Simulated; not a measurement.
# AlClH4Si: a reaction over two bond lengths

A grid of runs gives the map.

Method: RKS PBE-D4/def2-SVP; program: unnamed code.

## 1. Reference run: AlClH4Si, relaxed

input.yaml

```yaml
crystal:
  periodic: [false, false, false]
  atoms:
    - { symbol: Al, position_ang: [-1.193368, 0.570895, 1.222785] }
    - { symbol: Si, position_ang: [0.963269, -0.040888, -0.304598] }
    - { symbol: H, position_ang: [-0.853373, -0.439142, -0.481106] }
    - { symbol: Cl, position_ang: [-3.127353, -0.17327, 0.488084] }
    - { symbol: H, position_ang: [1.482839, -0.664067, 0.954043] }
    - { symbol: H, position_ang: [1.144188, 1.444692, -0.360956] }
    - { symbol: H, position_ang: [1.583896, -0.698221, -1.518251] }
basis:
  gaussian: { orbitals: def2-SVP }
hamiltonian:
  xc: pbe
  dispersion: d4
output:
  forces: true
relax:
  f_tol: 0.02
  max_steps: 120
  constraints: [{ distance: [1, 2] }, { distance: [0, 1] }, { distance: [0, 2] }]
  escape_saddle: false
```

The run is started by

```console
$ dft run input.yaml --threads 1 --pin off --max-ram 2560MiB --backend cpu --events-out ev --progress --plain --runs-dir out
```

Output (excerpt; [...] marks lines left out):

```text
Warning: RAYON_NUM_THREADS=1 ignored (pool sized by the plan → 1); use --threads N
[...]
Functional definition: PBE
[...]
816 factors; their error is unknown
[...]
mean field -27040.37722323 eV, -993.7155343278 hartree, gradient 2.5e-5 eV, S^2 0.000000; 0 other end points of the search recorded, 0 dependent functions left out
[...]
reference -27040.37726018 eV, -993.7155356857 hartree; 24, 24 occupied and 50, 50 virtual orbitals, 816 factors
relax step   1: F+E_penalty+E_count = -27040.53551560 eV  Δ(F+E_penalty+E_count) = +0.000e0 eV  max|allowed force component| = 4.030e-3 eV/Å  Δτ_max = 0.0000 Å  (24 SCF iters, accepted)
  distance Si 1 - H 2 held at 1.868141 Å   reaction = +2.4345e0 eV/Å
  distance Al 0 - Si 1 held at 2.712611 Å   reaction = -7.3514e-1 eV/Å
  distance Al 0 - H 2 held at 2.009730 Å   reaction = -3.8496e-1 eV/Å
Total energy: -27040.53555255 eV, -993.7213528228 hartree
Atom 0 at    -1.193368     0.570895     1.222785 Å, force    -0.652376     0.359532     0.739765 eV/Å
Atom 1 at     0.963269    -0.040888    -0.304598 Å, force    -1.785373    -0.684951    -0.643868 eV/Å
Atom 2 at    -0.853373    -0.439142    -0.481106 Å, force     2.430061     0.325315    -0.096559 eV/Å
Atom 3 at    -3.127353    -0.173270     0.488084 Å, force    -0.000782     0.000059     0.001903 eV/Å
Atom 4 at     1.482839    -0.664067     0.954043 Å, force     0.002128    -0.001811     0.001639 eV/Å
Atom 5 at     1.144188     1.444692    -0.360956 Å, force     0.002311     0.002140    -0.000904 eV/Å
Atom 6 at     1.583896    -0.698221    -1.518251 Å, force     0.004030    -0.000285    -0.001977 eV/Å
Dipole moment:     0.531903     0.002987    -0.125327 e Å
```

Wall time 1.8 s (1 thread of Arm Neoverse V1, shared host); peak memory 0.11 GiB.

## 2. Plan of the scan

- distance Si2–H3 (bond that forms): 13 values from 1.278 to 2.778 Å
- distance Al1–H3 (bond that breaks): 13 values from 1.368 to 2.568 Å

Relaxed at each point: all other coordinates. Energies count from a guessed transition structure relaxed with its forming and breaking bonds held. Points are written as (first, second).

Of the runs on the grid, 3 are shown in the steps below; the others differ only in the two coordinates.

## 3. Grid point (2.043 Å, 1.580 Å)

input.yaml

```yaml
crystal:
  periodic: [false, false, false]
  atoms:
    - { symbol: Al, position_ang: [-1.947797, 0.495531, 1.312952] }
    - { symbol: Si, position_ang: [1.064836, -0.035294, -0.3136] }
    - { symbol: H, position_ang: [-0.399939, 0.522053, 0.996991] }
    - { symbol: Cl, position_ang: [-2.710962, -0.612716, -0.399888] }
    - { symbol: H, position_ang: [2.009987, -0.822032, 0.550119] }
    - { symbol: H, position_ang: [1.619448, 1.283139, -0.77417] }
    - { symbol: H, position_ang: [0.364524, -0.83068, -1.372401] }
basis:
  gaussian: { orbitals: def2-SVP }
hamiltonian:
  xc: pbe
  dispersion: d4
output:
  forces: true
relax:
  f_tol: 0.02
  max_steps: 50
  escape_saddle: false
  constraints: [{ distance: [1, 2] }, { distance: [0, 2] }]
scf:
  lower_state_search: "off"
```

The run is started by

```console
$ dft run input.yaml --threads 1 --pin off --max-ram 2560MiB --backend cpu --events-out ev --progress --plain --runs-dir out
```

Output:

```text
Warning: RAYON_NUM_THREADS=1 ignored (pool sized by the plan → 1); use --threads N
The last accepted step is kept in <dir> (removed where the run ends without a failure and the disk answers)
Engine: dft, aarch64-unknown-linux-gnu
[... 1 set-up line as earlier in the session ...]
  parameter kappa = 0.804
  parameter beta = 0.06672455060314922
  exchange = pbe_x(kappa = kappa, mu = beta*pi^2/3)
  correlation = pbe_c(beta = beta)
these checks for a lower state are left out or cut short: stability, starts, cluster_reference, orbital_swaps, neighbouring_geometries, increment
816 factors; their error is unknown
mean field evaluation 1: about -27038.6650 eV, gradient 1.9e1 eV
mean field evaluation 2: about -27036.6257 eV, gradient 2.8e1 eV
mean field evaluation 4: about -27040.0777 eV, gradient 3.4e0 eV
mean field evaluation 8: about -27040.0873 eV, gradient 1.1e-1 eV
mean field evaluation 16: about -27040.0873 eV, gradient 4.8e-5 eV
mean field -27040.08732755 eV, -993.7048808581 hartree, gradient 4.2e-6 eV, S^2 0.000000; 0 other end points of the search recorded, 0 dependent functions left out
the calculation of the forces begins
reference -27040.08736356 eV, -993.7048821813 hartree; 24, 24 occupied and 50, 50 virtual orbitals, 816 factors
relax step   1: F+E_penalty+E_count = -27040.25698891 eV  Δ(F+E_penalty+E_count) = +0.000e0 eV  max|allowed force component| = 1.413e-1 eV/Å  Δτ_max = 0.0000 Å  (16 SCF iters, accepted)
  distance Si 1 - H 2 held at 2.043000 Å   reaction = +1.6801e0 eV/Å
  distance Al 0 - H 2 held at 1.580000 Å   reaction = -2.0766e0 eV/Å
these checks for a lower state are left out or cut short: stability, starts, cluster_reference, orbital_swaps, neighbouring_geometries, increment
816 factors; their error is unknown
mean field -27040.10419168 eV, -993.7055006033 hartree, gradient 1.8e-6 eV, S^2 0.000000; 0 other end points of the search recorded, 0 dependent functions left out
the calculation of the forces begins
reference -27040.10422793 eV, -993.7055019357 hartree; 24, 24 occupied and 50, 50 virtual orbitals, 816 factors
relax step   2: F+E_penalty+E_count = -27040.27233069 eV  Δ(F+E_penalty+E_count) = -1.534e-2 eV  max|allowed force component| = 6.725e-2 eV/Å  Δτ_max = 0.0565 Å  (19 SCF iters, accepted)
  distance Si 1 - H 2 held at 2.043000 Å   reaction = +1.4349e0 eV/Å
  distance Al 0 - H 2 held at 1.580000 Å   reaction = -2.1855e0 eV/Å
these checks for a lower state are left out or cut short: stability, starts, cluster_reference, orbital_swaps, neighbouring_geometries, increment
816 factors; their error is unknown
mean field evaluation 32: about -27040.1046 eV, gradient 2.8e-6 eV
mean field -27040.10455603 eV, -993.7055139931 hartree, gradient 2.8e-6 eV, S^2 0.000000; 0 other end points of the search recorded, 0 dependent functions left out
the calculation of the forces begins
reference -27040.10459226 eV, -993.7055153245 hartree; 24, 24 occupied and 50, 50 virtual orbitals, 816 factors
relax step   3: F+E_penalty+E_count = -27040.27283865 eV  Δ(F+E_penalty+E_count) = -5.080e-4 eV  max|allowed force component| = 2.519e-2 eV/Å  Δτ_max = 0.0093 Å  (13 SCF iters, accepted)
  distance Si 1 - H 2 held at 2.043000 Å   reaction = +1.4588e0 eV/Å
  distance Al 0 - H 2 held at 1.580000 Å   reaction = -2.1711e0 eV/Å
these checks for a lower state are left out or cut short: stability, starts, cluster_reference, orbital_swaps, neighbouring_geometries, increment
816 factors; their error is unknown
mean field -27040.10455538 eV, -993.7055139690 hartree, gradient 1.8e-6 eV, S^2 0.000000; 0 other end points of the search recorded, 0 dependent functions left out
the calculation of the forces begins
reference -27040.10459160 eV, -993.7055153001 hartree; 24, 24 occupied and 50, 50 virtual orbitals, 816 factors
relax step   4: F+E_penalty+E_count = -27040.27292913 eV  Δ(F+E_penalty+E_count) = -9.048e-5 eV  max|allowed force component| = 3.817e-3 eV/Å  Δτ_max = 0.0053 Å  (14 SCF iters, accepted)
  distance Si 1 - H 2 held at 2.043000 Å   reaction = +1.4613e0 eV/Å
  distance Al 0 - H 2 held at 1.580000 Å   reaction = -2.1664e0 eV/Å
these checks for a lower state are left out or cut short: stability, starts, cluster_reference, orbital_swaps, neighbouring_geometries, increment
816 factors; their error is unknown
mean field -27040.10443643 eV, -993.7055095979 hartree, gradient 2.3e-6 eV, S^2 0.000000; 0 other end points of the search recorded, 0 dependent functions left out
the calculation of the forces begins
reference -27040.10447264 eV, -993.7055109286 hartree; 24, 24 occupied and 50, 50 virtual orbitals, 816 factors
relax step   5: F+E_penalty+E_count = -27040.27298244 eV  Δ(F+E_penalty+E_count) = -5.331e-5 eV  max|allowed force component| = 1.109e-2 eV/Å  Δτ_max = 0.0070 Å  (13 SCF iters, accepted)
  distance Si 1 - H 2 held at 2.043000 Å   reaction = +1.4608e0 eV/Å
  distance Al 0 - H 2 held at 1.580000 Å   reaction = -2.1644e0 eV/Å
these checks for a lower state are left out or cut short: stability, starts, cluster_reference, orbital_swaps, neighbouring_geometries, increment
816 factors; their error is unknown
mean field -27040.10405190 eV, -993.7054954665 hartree, gradient 1.7e-6 eV, S^2 0.000000; 0 other end points of the search recorded, 0 dependent functions left out
the calculation of the forces begins
reference -27040.10408805 eV, -993.7054967950 hartree; 24, 24 occupied and 50, 50 virtual orbitals, 816 factors
relax step   6: F+E_penalty+E_count = -27040.27323085 eV  Δ(F+E_penalty+E_count) = -2.484e-4 eV  max|allowed force component| = 2.450e-2 eV/Å  Δτ_max = 0.0367 Å  (20 SCF iters, accepted)
  distance Si 1 - H 2 held at 2.043000 Å   reaction = +1.4557e0 eV/Å
  distance Al 0 - H 2 held at 1.580000 Å   reaction = -2.1637e0 eV/Å
these checks for a lower state are left out or cut short: stability, starts, cluster_reference, orbital_swaps, neighbouring_geometries, increment
816 factors; their error is unknown
mean field -27040.10099969 eV, -993.7053832999 hartree, gradient 2.4e-6 eV, S^2 0.000000; 0 other end points of the search recorded, 0 dependent functions left out
the calculation of the forces begins
reference -27040.10103570 eV, -993.7053846231 hartree; 24, 24 occupied and 50, 50 virtual orbitals, 816 factors
relax step   7: F+E_penalty+E_count = -27040.27292794 eV  Δ(F+E_penalty+E_count) = +3.029e-4 eV  max|allowed force component| = 9.189e-2 eV/Å  Δτ_max = 0.1966 Å  (19 SCF iters, rejected (line search))
  distance Si 1 - H 2 held at 2.043000 Å   reaction = +1.3796e0 eV/Å
  distance Al 0 - H 2 held at 1.580000 Å   reaction = -2.2058e0 eV/Å
these checks for a lower state are left out or cut short: stability, starts, cluster_reference, orbital_swaps, neighbouring_geometries, increment
816 factors; their error is unknown
mean field evaluation 64: about -27040.1037 eV, gradient 2.5e-6 eV
mean field -27040.10367729 eV, -993.7054816998 hartree, gradient 2.5e-6 eV, S^2 0.000000; 0 other end points of the search recorded, 0 dependent functions left out
the calculation of the forces begins
reference -27040.10371333 eV, -993.7054830242 hartree; 24, 24 occupied and 50, 50 virtual orbitals, 816 factors
relax step   8: F+E_penalty+E_count = -27040.27414393 eV  Δ(F+E_penalty+E_count) = -9.131e-4 eV  max|allowed force component| = 2.894e-2 eV/Å  Δτ_max = 0.0961 Å  (19 SCF iters, accepted)
  distance Si 1 - H 2 held at 2.043000 Å   reaction = +1.4329e0 eV/Å
  distance Al 0 - H 2 held at 1.580000 Å   reaction = -2.1726e0 eV/Å
these checks for a lower state are left out or cut short: stability, starts, cluster_reference, orbital_swaps, neighbouring_geometries, increment
816 factors; their error is unknown
mean field -27040.10448891 eV, -993.7055115265 hartree, gradient 2.5e-6 eV, S^2 0.000000; 0 other end points of the search recorded, 0 dependent functions left out
the calculation of the forces begins
reference -27040.10452494 eV, -993.7055128502 hartree; 24, 24 occupied and 50, 50 virtual orbitals, 816 factors
relax step   9: F+E_penalty+E_count = -27040.27586561 eV  Δ(F+E_penalty+E_count) = -1.722e-3 eV  max|allowed force component| = 7.565e-2 eV/Å  Δτ_max = 0.0975 Å  (19 SCF iters, accepted)
  distance Si 1 - H 2 held at 2.043000 Å   reaction = +1.4050e0 eV/Å
  distance Al 0 - H 2 held at 1.580000 Å   reaction = -2.1898e0 eV/Å
these checks for a lower state are left out or cut short: stability, starts, cluster_reference, orbital_swaps, neighbouring_geometries, increment
816 factors; their error is unknown
mean field -27040.10618756 eV, -993.7055739507 hartree, gradient 8.3e-7 eV, S^2 0.000000; 0 other end points of the search recorded, 0 dependent functions left out
the calculation of the forces begins
reference -27040.10622374 eV, -993.7055752802 hartree; 24, 24 occupied and 50, 50 virtual orbitals, 816 factors
relax step  10: F+E_penalty+E_count = -27040.27857807 eV  Δ(F+E_penalty+E_count) = -2.712e-3 eV  max|allowed force component| = 1.955e-1 eV/Å  Δτ_max = 0.1461 Å  (20 SCF iters, accepted)
  distance Si 1 - H 2 held at 2.043000 Å   reaction = +1.3593e0 eV/Å
  distance Al 0 - H 2 held at 1.580000 Å   reaction = -2.2156e0 eV/Å
these checks for a lower state are left out or cut short: stability, starts, cluster_reference, orbital_swaps, neighbouring_geometries, increment
816 factors; their error is unknown
mean field -27040.11295919 eV, -993.7058228032 hartree, gradient 2.6e-6 eV, S^2 0.000000; 0 other end points of the search recorded, 0 dependent functions left out
the calculation of the forces begins
reference -27040.11299542 eV, -993.7058241349 hartree; 24, 24 occupied and 50, 50 virtual orbitals, 816 factors
relax step  11: F+E_penalty+E_count = -27040.28506567 eV  Δ(F+E_penalty+E_count) = -6.488e-3 eV  max|allowed force component| = 2.539e-1 eV/Å  Δτ_max = 0.1073 Å  (19 SCF iters, accepted)
  distance Si 1 - H 2 held at 2.043000 Å   reaction = +1.3785e0 eV/Å
  distance Al 0 - H 2 held at 1.580000 Å   reaction = -2.2328e0 eV/Å
these checks for a lower state are left out or cut short: stability, starts, cluster_reference, orbital_swaps, neighbouring_geometries, increment
816 factors; their error is unknown
mean field -27040.12042236 eV, -993.7060970697 hartree, gradient 1.7e-6 eV, S^2 0.000000; 0 other end points of the search recorded, 0 dependent functions left out
the calculation of the forces begins
reference -27040.12045851 eV, -993.7060983982 hartree; 24, 24 occupied and 50, 50 virtual orbitals, 816 factors
relax step  12: F+E_penalty+E_count = -27040.29380336 eV  Δ(F+E_penalty+E_count) = -8.738e-3 eV  max|allowed force component| = 3.075e-1 eV/Å  Δτ_max = 0.1951 Å  (19 SCF iters, accepted)
  distance Si 1 - H 2 held at 2.043000 Å   reaction = +1.3979e0 eV/Å
  distance Al 0 - H 2 held at 1.580000 Å   reaction = -2.1890e0 eV/Å
these checks for a lower state are left out or cut short: stability, starts, cluster_reference, orbital_swaps, neighbouring_geometries, increment
816 factors; their error is unknown
mean field evaluation 96: about -27040.1320 eV, gradient 1.3e-1 eV
mean field -27040.13212562 eV, -993.7065271565 hartree, gradient 9.4e-7 eV, S^2 0.000000; 0 other end points of the search recorded, 0 dependent functions left out
the calculation of the forces begins
reference -27040.13216166 eV, -993.7065284810 hartree; 24, 24 occupied and 50, 50 virtual orbitals, 816 factors
relax step  13: F+E_penalty+E_count = -27040.30802935 eV  Δ(F+E_penalty+E_count) = -1.423e-2 eV  max|allowed force component| = 2.556e-1 eV/Å  Δτ_max = 0.1474 Å  (19 SCF iters, accepted)
  distance Si 1 - H 2 held at 2.043000 Å   reaction = +1.3692e0 eV/Å
  distance Al 0 - H 2 held at 1.580000 Å   reaction = -2.2067e0 eV/Å
these checks for a lower state are left out or cut short: stability, starts, cluster_reference, orbital_swaps, neighbouring_geometries, increment
816 factors; their error is unknown
mean field -27040.15016577 eV, -993.7071901201 hartree, gradient 2.5e-6 eV, S^2 0.000000; 0 other end points of the search recorded, 0 dependent functions left out
the calculation of the forces begins
reference -27040.15020181 eV, -993.7071914442 hartree; 24, 24 occupied and 50, 50 virtual orbitals, 816 factors
relax step  14: F+E_penalty+E_count = -27040.32959371 eV  Δ(F+E_penalty+E_count) = -2.156e-2 eV  max|allowed force component| = 7.253e-2 eV/Å  Δτ_max = 0.1973 Å  (19 SCF iters, accepted)
  distance Si 1 - H 2 held at 2.043000 Å   reaction = +1.5444e0 eV/Å
  distance Al 0 - H 2 held at 1.580000 Å   reaction = -2.1032e0 eV/Å
these checks for a lower state are left out or cut short: stability, starts, cluster_reference, orbital_swaps, neighbouring_geometries, increment
816 factors; their error is unknown
mean field -27040.15066448 eV, -993.7072084473 hartree, gradient 2.4e-6 eV, S^2 0.000000; 0 other end points of the search recorded, 0 dependent functions left out
the calculation of the forces begins
reference -27040.15070056 eV, -993.7072097730 hartree; 24, 24 occupied and 50, 50 virtual orbitals, 816 factors
relax step  15: F+E_penalty+E_count = -27040.33143823 eV  Δ(F+E_penalty+E_count) = -1.845e-3 eV  max|allowed force component| = 6.104e-2 eV/Å  Δτ_max = 0.0757 Å  (19 SCF iters, accepted)
  distance Si 1 - H 2 held at 2.043000 Å   reaction = +1.5186e0 eV/Å
  distance Al 0 - H 2 held at 1.580000 Å   reaction = -2.1210e0 eV/Å
these checks for a lower state are left out or cut short: stability, starts, cluster_reference, orbital_swaps, neighbouring_geometries, increment
816 factors; their error is unknown
mean field -27040.15276552 eV, -993.7072856592 hartree, gradient 2.4e-6 eV, S^2 0.000000; 0 other end points of the search recorded, 0 dependent functions left out
the calculation of the forces begins
reference -27040.15280160 eV, -993.7072869849 hartree; 24, 24 occupied and 50, 50 virtual orbitals, 816 factors
relax step  16: F+E_penalty+E_count = -27040.33411005 eV  Δ(F+E_penalty+E_count) = -2.672e-3 eV  max|allowed force component| = 1.169e-2 eV/Å  Δτ_max = 0.0551 Å  (19 SCF iters, accepted)
  distance Si 1 - H 2 held at 2.043000 Å   reaction = +1.5161e0 eV/Å
  distance Al 0 - H 2 held at 1.580000 Å   reaction = -2.1200e0 eV/Å
these checks for a lower state are left out or cut short: stability, starts, cluster_reference, orbital_swaps, neighbouring_geometries, increment
816 factors; their error is unknown
mean field evaluation 128: about -27040.1522 eV, gradient 1.9e-6 eV
mean field -27040.15224761 eV, -993.7072666261 hartree, gradient 1.9e-6 eV, S^2 0.000000; 0 other end points of the search recorded, 0 dependent functions left out
the calculation of the forces begins
reference -27040.15228370 eV, -993.7072679526 hartree; 24, 24 occupied and 50, 50 virtual orbitals, 816 factors
relax step  17: F+E_penalty+E_count = -27040.33426790 eV  Δ(F+E_penalty+E_count) = -1.579e-4 eV  max|allowed force component| = 9.477e-3 eV/Å  Δτ_max = 0.0381 Å  (20 SCF iters, accepted)
  distance Si 1 - H 2 held at 2.043000 Å   reaction = +1.5213e0 eV/Å
  distance Al 0 - H 2 held at 1.580000 Å   reaction = -2.1165e0 eV/Å
Total energy: -27040.33430400 eV, -993.7139570750 hartree
Atom 0 at    -1.929525     0.300138     1.318306 Å, force    -2.099230     0.302681     0.001656 eV/Å
Atom 1 at     0.961779    -0.142244    -0.216661 Å, force    -0.989685     0.168115     1.145837 eV/Å
Atom 2 at    -0.365742     0.074357     1.321072 Å, force     3.078926    -0.462509    -1.142519 eV/Å
Atom 3 at    -2.347448     0.323805    -0.831691 Å, force    -0.001515    -0.000500    -0.000348 eV/Å
Atom 4 at     2.332754    -0.322965     0.373257 Å, force     0.009477    -0.003052     0.001470 eV/Å
Atom 5 at     0.848587     1.125058    -1.006250 Å, force     0.002274     0.001418    -0.001975 eV/Å
Atom 6 at     0.499692    -1.358148    -0.958029 Å, force    -0.000246    -0.006154    -0.004121 eV/Å
Dipole moment:     0.378472    -0.052604     0.117354 e Å
Checks for a lower state left out: stability, starts, cluster_reference, orbital_swaps, neighbouring_geometries, increment
```

Wall time 26 s (1 thread of Arm Neoverse V1, shared host); peak memory 0.12 GiB.

The steps of the relaxation:

```csv
step,energy from step 1 (eV),largest force component (eV/Å)
1,0.0000,0.1413
2,-0.0153,0.0672
3,-0.0158,0.0252
4,-0.0159,0.0038
5,-0.0160,0.0111
6,-0.0162,0.0245
7,-0.0159,0.0919
8,-0.0172,0.0289
9,-0.0189,0.0756
10,-0.0216,0.1955
11,-0.0281,0.2539
12,-0.0368,0.3075
13,-0.0510,0.2556
14,-0.0726,0.0725
15,-0.0744,0.0610
16,-0.0771,0.0117
17,-0.0773,0.0095
```

Distances of close pairs at the start and the end, largest changes first:

```csv
bond,before (Å),after (Å),change (Å)
Al1–Cl4,2.178,2.190,+0.012
Si2–H6,1.503,1.497,-0.005
Si2–H7,1.498,1.497,-0.001
Si2–H5,1.503,1.503,+0.001
Al1–H3,1.580,1.580,-0.000
```

Energy on the map's scale: 4.6 kcal/mol.

[end of part 1 of 2]
